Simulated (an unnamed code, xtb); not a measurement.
PBE against CCSD(T) for [CHO]+, multiplicity 1. Each level is taken at its own relaxed geometries (xtb for GFN1-xTB, GFN2-xTB; the unnamed code for the rest; where no basis is named, def2-TZVP; correlated levels with the program's default frozen cores; DFT functionals carry a dispersion term only where D3 is named).

The structure compared is the lowest at CCSD(T) among those that both levels reach and that pass the checks made (modes over 15 cm⁻¹, clear bonding, no singlet with degenerate open orbitals and, where defined, T1 under 0.022 for singlets or 0.03 for open shells and <S²> within 0.1 of the pure value). Its geometry at CCSD(T):

```xyz
3

C     -0.0048    -0.0003    -0.0003
O      1.1027     0.0746     0.0568
H     -1.0979    -0.0742    -0.0567
```
Charge +1, spin multiplicity 1.

```csv
quantity,GFN1-xTB,GFN2-xTB,BLYP/6-31G*,HF/STO-3G,HF,PBE,MP2,CCSD(T)
"lost C–H; formed O–H (bonds: 1 C–O, 1 H–O) (C∞v) above CHO (C∞v) (kcal/mol)",16.4,36.0,40.3,18.9,-,___,47.1,40.5
mean C–H bond (Å),1.094,1.098,1.106,1.129,1.087,___,1.094,1.097
mean O–C bond (Å),1.091,1.091,1.126,1.138,1.077,___,1.118,1.112
highest mode (cm⁻¹),3035,2972,3174,3478,3380,___,3236,3213
harmonic zero-point energy (kcal/mol),9.93,9.96,10.00,11.11,11.19,___,10.10,10.16
```

### Question
Estimate the withheld PBE values from the levels shown.

### Answer

- lost C–H; formed O–H (bonds: 1 C–O, 1 H–O) (C∞v) above CHO (C∞v) (kcal/mol), PBE: 41.4
- mean C–H bond (Å), PBE: 1.105
- mean O–C bond (Å), PBE: 1.113
- highest mode (cm⁻¹), PBE: 3141
- harmonic zero-point energy (kcal/mol), PBE: 9.99

PBE − CCSD(T): lost C–H; formed O–H (bonds: 1 C–O, 1 H–O) (C∞v) above CHO (C∞v) (kcal/mol) +0.9; mean C–H bond (Å) +0.008; mean O–C bond (Å) +0.002; highest mode (cm⁻¹) -72; harmonic zero-point energy (kcal/mol) -0.17.

A dash: that level gave no like point that passes the checks.

Energy differences are electronic, without zero-point terms. The ab initio and DFT runs are restricted. Only some starts were tried; other isomers or loose complexes may lie lower. Modes are matched by rank, not by symmetry. 

CCSD(T) is a level with limits of its own, so these are differences from it and not errors. Differences are taken before rounding.
Bonds are judged by distance (1.2 times the sum of covalent radii, 1.32 for bridging hydrogen, 1.5 where pieces are held stiffly; atoms across a flat four-ring of two O, N, S or halogen bridges, and doubly bridged s-block atoms, are not joined).
